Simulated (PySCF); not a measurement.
**BLYP/def2-TZVPPD run of SiO (SMILES O=[Si])**

Aim: the vertical ionisation energy of SiO at BLYP/def2-TZVPPD, from 2 runs. 

The calculation is run with PySCF 2.14.0.

5 further runs of the same task are left out: 5 set aside as unsound or not needed.

### 1 Starting point

SiO: 2 atoms, total charge 0, spin state singlet. As SMILES, `O=[Si]`. Geometry: relaxed at PBE0-D4/def2-TZVP.

Bond lengths: O1–Si2 1.509 Å.

### 2 A single-point energy at BLYP/def2-TZVPPD

Input file start.xyz:

```xyz
2
OSi
O     -0.640700     0.231500    -0.324000
Si     0.640700    -0.231500     0.324000
```

Input file input.py:

```python
# O=[Si]
from pyscf import gto, dft

mol = gto.Mole()
mol.atom = 'start.xyz'
mol.max_memory = 1860
mol.verbose = 3
mol.charge = 0
mol.basis = 'def2-tzvppd'
mol.build()

ks = dft.RKS(mol, xc='blyp')
ks.conv_tol = 1e-10
ks.grids.level = 5
ks.kernel()
if not ks.converged:
    ks = ks.newton().run(ks.mo_coeff, ks.mo_occ)

etot = ks.e_tot
print('E(%s) = %.9f' % ('BLYP', etot))
```

Command:

```sh
$ OMP_NUM_THREADS=1 python input.py
```

Output:

```text
converged SCF energy = -364.774245908929
E(BLYP) = -364.774245909
```

It took 6.3 s on 1 thread of Arm Neoverse V1, shared host; peak memory 0.4 GiB.

### 3 The doublet cation, same level

Input file mol.xyz:

```xyz
2

O     -0.640700     0.231500    -0.324000
Si     0.640700    -0.231500     0.324000
```

Input file calc.py:

```python
from pyscf import gto, dft

system = gto.M(
    atom='mol.xyz',
    spin=1,
    max_memory=1860,
    basis='def2-tzvppd',
    verbose=3,
    charge=1,
)

mf = dft.UKS(system, xc='blyp')
mf.conv_tol = 1e-10
mf.grids.level = 5
mf.kernel()
if not mf.converged:
    mf = mf.newton().run(mf.mo_coeff, mf.mo_occ)

etot = mf.e_tot
print(f'total energy: {etot:.8f} hartree')
```

Command:

```sh
$ OMP_NUM_THREADS=1 python calc.py
```

Output:

```text
converged SCF energy = -364.362085622832  <S^2> = 0.75404736  2S+1 = 2.0040433
total energy: -364.36208562 hartree
```

Run time: 10 s. Hardware: 1 thread of Arm Neoverse V1, shared host; peak memory 0.41 GiB.

### 4 Outcome

At BLYP/def2-TZVPPD:

| quantity | value |
| --- | --- |
| singlet SiO: total energy | -364.77425 Eh |
| singlet SiO: dipole moment | 2.98 D |
| singlet SiO: HOMO energy | -7.36 eV |
| singlet SiO: LUMO energy | -2.74 eV |
| singlet SiO: HOMO–LUMO gap | 4.62 eV |
| doublet cation: total energy | -364.36209 Eh |
| doublet cation: HOMO energy (highest over α and β) | -16.17 eV |
| doublet cation: LUMO energy (lowest over α and β) | -15.15 eV |
| doublet cation: ⟨S²⟩ | 0.754 |
| vertical ionisation energy (to the doublet cation) | 11.215 eV |

The vertical ionisation energy comes to 11.22 eV (1082 kJ/mol). The negative HOMO energy of the first species, 7.36 eV, lies 3.86 eV below that difference.
